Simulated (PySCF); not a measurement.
# triplet CH4S2 at 6 levels

Wanted: a comparison of 6 runs (U-r2SCAN/aug-cc-pVDZ, U-revPBE/aug-cc-pVDZ, UB3LYP/aug-cc-pVDZ, UM06-2X/aug-cc-pVDZ, UM06-L/aug-cc-pVDZ, UPBE0/aug-cc-pVDZ) of triplet CH4S2. The job is set up through a Python script.

The calculation is run with PySCF 2.14.0.

3 further runs of the same task are left out: 3 set aside as unsound or not needed. Runs told in other sessions of the task aren't counted.

### 1 Starting point

CH4S2 has 7 atoms, charge 0, and is taken as a triplet. As SMILES of the parent species, `CSS`. The shape is that of a PBE0-D4/def2-TZVP optimisation. This is one conformer, not always the lowest. That shape belongs to the parent species and isn't relaxed for this state.

Bond lengths: C1–S2 1.802 Å, S2–S3 2.037 Å, C1–H4 1.090 Å, C1–H5 1.089 Å, C1–H6 1.093 Å, S3–H7 1.349 Å. Angles: C1–S2–S3 103.0°, S2–C1–H4 111.1°, S2–C1–H5 110.8°, S2–C1–H6 106.0°, S2–S3–H7 99.3°, H4–C1–H5 110.4°, H4–C1–H6 109.2°, H5–C1–H6 109.3°.

### 2 The energy at U-r2SCAN/aug-cc-pVDZ (run 1)

run.py

```python
from pyscf import gto, dft

mol = gto.M(
    atom='''
C   -0.757700   0.531000  -0.254500
S    0.410700   0.313400   1.100600
S    1.938900  -0.712100   0.227800
H   -1.170500  -0.425600  -0.574100
H   -0.285300   1.039300  -1.094100
H   -1.562500   1.156200   0.139800
H    1.487600  -1.970200   0.408600
''',
    basis='aug-cc-pvdz',
    verbose=4,
    spin=2,
    max_memory=1860,
)

ks = dft.UKS(mol, xc='r2scan')
ks.conv_tol = 1e-10
ks.grids.level = 5
ks.kernel()
if not ks.converged:
    ks = ks.newton().run(ks.mo_coeff, ks.mo_occ)

e_final = ks.e_tot
print('E(%s) = %.9f' % ('R2SCAN', e_final))
```

The run is started by

```bash
$ OMP_NUM_THREADS=1 python run.py
```

Log:

```text
PySCF version 2.14.0

[... 59 lines left out ...]
[... the frontier-level lines of each cycle are left out ...]
[... 11 lines left out ...]
[... 11 lines left out ...]
[... 11 lines left out ...]
[... 11 lines left out ...]
[... 11 lines left out ...]
[... 11 lines left out ...]
[... 1 line left out ...]
cycle= 13 E= -836.677020470274  delta_E= -7.08e-10  |g|= 1.54e-05  |ddm|= 8.15e-05


cycle= 14 E= -836.677020470432  delta_E= -1.59e-10  |g|= 7.65e-06  |ddm|= 5.5e-05


cycle= 15 E= -836.677020470479  delta_E= -4.7e-11  |g|= 4.94e-06  |ddm|= 2.99e-05


Extra cycle  E= -836.67702047034  delta_E= 1.39e-10  |g|= 1.35e-05  |ddm|= 3.95e-05
converged SCF energy = -836.67702047034  <S^2> = 2.0084382  2S+1 = 3.0056202
E(R2SCAN) = -836.677020470
```

It took 2.1 min on 1 thread of Arm Neoverse V1, shared host; peak memory 0.67 GiB.

### 3 A single-point energy at U-revPBE/aug-cc-pVDZ (run 2)

job.py

```python
from pyscf import gto, dft

mol = gto.M(
    atom='''
C   -0.757700   0.531000  -0.254500
S    0.410700   0.313400   1.100600
S    1.938900  -0.712100   0.227800
H   -1.170500  -0.425600  -0.574100
H   -0.285300   1.039300  -1.094100
H   -1.562500   1.156200   0.139800
H    1.487600  -1.970200   0.408600
''',
    verbose=3,
    spin=2,
    basis='aug-cc-pvdz',
    max_memory=1860,
    charge=0,
)

calc0 = dft.UKS(mol, xc='revpbe')
calc0.conv_tol = 1e-10
calc0.grids.level = 5
calc0.kernel()
if not calc0.converged:
    calc0 = calc0.newton().run(calc0.mo_coeff, calc0.mo_occ)

energy = calc0.e_tot
print('E = %.10f Eh' % energy)
```

The run is started by

```bash
$ OMP_NUM_THREADS=1 python job.py
```

Log:

```text
WARN: HOMO -0.0909027588328062 >= LUMO -0.258460058563371

WARN: HOMO -0.0490623099219496 >= LUMO -0.150866032935739

WARN: HOMO -0.0699551785427666 >= LUMO -0.195852915772101

WARN: HOMO -0.0781618755003475 >= LUMO -0.211651151963958

WARN: HOMO -0.078390431444026 >= LUMO -0.210345621934582

WARN: HOMO -0.0796496529490076 >= LUMO -0.212413745698068

WARN: HOMO -0.0786112914216384 >= LUMO -0.211743806743562

WARN: HOMO -0.0790626250018964 >= LUMO -0.212278523175359

WARN: HOMO -0.0787633991540257 >= LUMO -0.211962911924301

WARN: HOMO -0.0789359486681689 >= LUMO -0.212107150974507

WARN: HOMO -0.0788749323634876 >= LUMO -0.212027759334807

WARN: HOMO -0.0788793377070443 >= LUMO -0.212030794697758

WARN: HOMO -0.0788808186199828 >= LUMO -0.212025915909548

WARN: HOMO -0.0788798040459233 >= LUMO -0.212024342523353

WARN: HOMO -0.0788800460299841 >= LUMO -0.212024640973676

WARN: HOMO -0.0788800089866828 >= LUMO -0.212024420642447

WARN: HOMO -0.0788801179988883 >= LUMO -0.212024397103243

converged SCF energy = -836.606463329285  <S^2> = 2.0041349  2S+1 = 3.0027553
E = -836.6064633293 Eh
```

Run time: 54 s. Hardware: 1 thread of Arm Neoverse V1, shared host; peak memory 0.63 GiB.

Run 3 isn't shown in full; the table further down has it.

### 4 A single-point energy at UM06-2X/aug-cc-pVDZ (run 4)

start.xyz

```xyz
7

C     -0.757700     0.531000    -0.254500
S      0.410700     0.313400     1.100600
S      1.938900    -0.712100     0.227800
H     -1.170500    -0.425600    -0.574100
H     -0.285300     1.039300    -1.094100
H     -1.562500     1.156200     0.139800
H      1.487600    -1.970200     0.408600
```

input.py

```python
from pyscf import gto, dft

mol = gto.M(
    atom='start.xyz',
    basis='aug-cc-pvdz',
    spin=2,
    max_memory=1860,
    verbose=3,
    charge=0,
)

myscf = dft.UKS(mol, xc='m06-2x')
myscf.conv_tol = 1e-10
myscf.grids.level = 5
myscf.kernel()
if not myscf.converged:
    myscf = myscf.newton().run(myscf.mo_coeff, myscf.mo_occ)

e_tot = myscf.e_tot
print(f'total energy: {e_tot:.8f} hartree')
```

The run is started by

```bash
$ OMP_NUM_THREADS=1 python input.py
```

Log:

```text
WARN: HOMO -0.0622368947833323 >= LUMO -0.271304317509666

WARN: HOMO -0.128725600410763 >= LUMO -0.179208173511009

WARN: HOMO -0.139533362460997 >= LUMO -0.157969301469894

WARN: HOMO -0.141490833031723 >= LUMO -0.15464168355488

WARN: HOMO -0.141016866572344 >= LUMO -0.149709145587317

WARN: HOMO -0.141411450721017 >= LUMO -0.148669174791725

WARN: HOMO -0.141452099877446 >= LUMO -0.148268375632412

WARN: HOMO -0.141528562611188 >= LUMO -0.14827103687249

WARN: HOMO -0.141473287311568 >= LUMO -0.148255534103452

WARN: HOMO -0.141566486380406 >= LUMO -0.148471245621268

WARN: HOMO -0.141595924353538 >= LUMO -0.148689712059619

WARN: HOMO -0.141729624054717 >= LUMO -0.149007575725165

WARN: HOMO -0.141761063264146 >= LUMO -0.14928097151078

WARN: HOMO -0.141790973799793 >= LUMO -0.149507077090098

WARN: HOMO -0.141822839353019 >= LUMO -0.149647758196775

WARN: HOMO -0.141822666322588 >= LUMO -0.14967606182871

WARN: HOMO -0.14182774012616 >= LUMO -0.149685089687768

WARN: HOMO -0.14182644833349 >= LUMO -0.149696975457297

WARN: HOMO -0.141826920188001 >= LUMO -0.149694007881182

WARN: HOMO -0.141826994379989 >= LUMO -0.149694732574667

WARN: HOMO -0.141826832101531 >= LUMO -0.149695192650777

converged SCF energy = -836.678421941697  <S^2> = 2.0070332  2S+1 = 3.0046851
total energy: -836.67842194 hartree
```

Wall time 2.7 min (1 thread of Arm Neoverse V1, shared host); peak memory 0.69 GiB.

Run 5 isn't shown in full; the table further down has it.

### 5 The energy at UPBE0/aug-cc-pVDZ (run 6)

job.py

```python
from pyscf import gto, dft

mol = gto.M(
    atom='''
C   -0.757700   0.531000  -0.254500
S    0.410700   0.313400   1.100600
S    1.938900  -0.712100   0.227800
H   -1.170500  -0.425600  -0.574100
H   -0.285300   1.039300  -1.094100
H   -1.562500   1.156200   0.139800
H    1.487600  -1.970200   0.408600
''',
    max_memory=1860,
    charge=0,
    spin=2,
    verbose=4,
    basis='aug-cc-pvdz',
)

mf = dft.UKS(mol, xc='pbe0')
mf.conv_tol = 1e-10
mf.grids.level = 5
mf.kernel()
if not mf.converged:
    mf = mf.newton().run(mf.mo_coeff, mf.mo_occ)

etot = mf.e_tot
print('E = %.10f Eh' % etot)
```

The run is started by

```bash
$ OMP_NUM_THREADS=1 python job.py
```

Log:

```text
PySCF version 2.14.0

[... 67 lines left out ...]
[... the frontier-level lines of each cycle are left out ...]
[... 17 lines left out ...]
[... 17 lines left out ...]
[... 17 lines left out ...]
[... 17 lines left out ...]
[... 1 line left out ...]
cycle= 15 E= -836.429225721279  delta_E= -2.6e-09  |g|= 8.47e-06  |ddm|= 0.000316


cycle= 16 E= -836.429225721523  delta_E= -2.44e-10  |g|= 5.3e-06  |ddm|= 8.35e-05


cycle= 17 E= -836.429225721621  delta_E= -9.81e-11  |g|= 1.82e-06  |ddm|= 7.43e-05


Extra cycle  E= -836.429225721624  delta_E= -2.5e-12  |g|= 1.96e-06  |ddm|= 1.59e-05
converged SCF energy = -836.429225721624  <S^2> = 2.0077469  2S+1 = 3.0051601
E = -836.4292257216 Eh
```

It took 61 s on 1 thread of Arm Neoverse V1, shared host; peak memory 0.63 GiB.

### 6 All runs side by side

```tsv
run	level	energy (Eh)	dipole moment (D)	HOMO energy (eV)	⟨S²⟩	wall time
1	U-r2SCAN/aug-cc-pVDZ	-836.677020	2.95	-2.30	2.008	2.1 min
2	U-revPBE/aug-cc-pVDZ	-836.606463	2.61	-2.15	2.004	54 s
3	UB3LYP/aug-cc-pVDZ	-836.790468	2.78	-2.86	2.006	62 s
4	UM06-2X/aug-cc-pVDZ	-836.678422	2.97	-3.86	2.007	2.7 min
5	UM06-L/aug-cc-pVDZ	-836.741260	2.81	-1.95	2.007	2.1 min
6	UPBE0/aug-cc-pVDZ	-836.429226	2.97	-3.05	2.008	61 s
```

### 7 Results

| quantity | value |
| --- | --- |
| run 6: total energy | -836.42923 Eh |
| run 6: dipole moment | 2.97 D |
| run 6: HOMO energy (highest over α and β) | -3.05 eV |
| run 6: ⟨S²⟩ | 2.008 |

What this shows: The dipole moment (its size) runs from 2.61 D (U-revPBE/aug-cc-pVDZ) to 2.97 D (UM06-2X/aug-cc-pVDZ). Totals of different functionals can't be ranked against each other. All runs together took 9.8 min, the longest 2.7 min.
